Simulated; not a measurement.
# Smallest direct gap on the k points sampled of rock-salt KI at several levels of theory

No measured value is used here.

| level (code) | value (eV) |
|---|---|
| LDA+SOC | 3.28 |
| PBE+SOC | 3.65 |
| PBEsol+SOC | 3.49 |
| RPBE | 4.28 |
| r²SCAN+SOC | 4.30 |
| B3LYP (VWN-RPA form) | 5.32 |
| HSE06+SOC | 4.62 |
| Hartree–Fock | 10.89 |
| G0W0@PBE | 6.13 |

Computed values are for a static lattice. Levels without +SOC have no spin–orbit coupling; where heavier elements are present it shifts gaps, mostly down, and can invert bands.  Values are at the measured cell. Cutoffs and k meshes differ between the levels. The program's density-functional and Hartree–Fock values are scalar-relativistic unless marked +SOC, with PAW data made under PBE.

The program is a quantum-chemistry and plane-wave code.
